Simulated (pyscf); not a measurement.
HN=Ga–NH₂ + hydrogen (H₂) → H₂N–GaH–NH₂, an addition across a multiple bond or ene-type step (singlet surface; H–H broken, H–N, Ga–H formed). Single points on ωB97X-D3(BJ)/def2-SVP structures (PySCF, gas phase). Energies in kJ/mol from the separated reactants.

Small-basis levels: PySCF, no dispersion term, spherical d functions. 

Question: In single points BP86/6-31G*+LANL2DZ puts the saddle at 55.8 kJ/mol and the reaction energy at -254.2 kJ/mol. Should these be trusted to within a few kcal/mol? Compare with ωB97M-D3(BJ)/def2-TZVP.

Answer: ωB97M-D3(BJ)/def2-TZVP gives ΔE‡ = 65.2 kJ/mol and ΔE = -278.0 kJ/mol. BP86/6-31G*+LANL2DZ lies 9.4 kJ/mol under it in the barrier and 23.9 kJ/mol over it in the reaction energy, so on this step it does not hold to within 12.6 kJ/mol. ωB97M-D3(BJ)/def2-TZVP has limits of its own. At the saddle there is also a short Ga–H contact that neither side keeps. This is the saddle that the search found; another between the same sides may lie lower. In the def2 sets elements up to Kr have no core potential.
